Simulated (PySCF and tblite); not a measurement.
Values are calculated unless marked as measured or tabulated.
C3H6O, numbered as in [CH3:1][CH2:2][CH:3]=[O:4].

Search: ETKDG and KDG, MMFF94s, GFN2-xTB, 60 starts; geometries at GFN2-xTB. Weights use PBE0-D3(BJ)/def2-TZVP (IEF-PCM, chloroform) energies plus GFN2-xTB zero-point and thermal terms (modes under about 100 cm⁻¹ blended into free rotors). Symmetry numbers and mirror images are counted. Conformers within 3 kcal/mol (GFN2-xTB free energy) were kept, 10 at most. GIAO shieldings: B97-2/pcSseg-1 (IEF-PCM, chloroform). Shifts are against TMS (¹H), TMS (¹³C) at the same level. Programs: PySCF with density fitting and tblite.

(1) What shifts does this protocol give at 298.15 K under fast conformational exchange?

(2) How do the conformers differ?

(3) Which signal moves most, for its nucleus, between 180 and 400 K through the change of populations alone?

Shifts are unscaled: against experiment ¹³C can be off by 15 ppm or more and ¹H by 0.8 ppm.

## Answers

(1) ¹H: 10.08 (H3, 1H), 2.54 (H2, 2H), 1.14 (H1, 3H) ppm. ¹³C: 208.8 (C3), 42.6 (C2), 9.2 (C1) ppm.

(2) Torsions listed: C1–C2–C3–O4. Of a mirror pair one member is shown.
| conformer | shape | weight % |
| --- | --- | --- |
| 1 | 0° | 72.2 |
| 2 | 140° | 27.8 |

```
signal      1      2  average
    H1   1.06   1.35     1.14
    H2   2.65   2.27     2.54
    H3  10.16   9.88    10.08
    C1    8.7   10.4      9.2
    C2   43.1   41.4     42.6
    C3  208.1  210.5    208.8
```

(3) H2: 2.60 ppm at 180 K, 2.57 ppm at 230 K, 2.54 ppm at 298.15 K, 2.53 ppm at 330 K, 2.51 ppm at 400 K.

Cost: the calculation behind this (10 atoms in its input) took 34 s of wall time on one thread of Arm Neoverse V1. The host was shared with other jobs, which can slow a run.
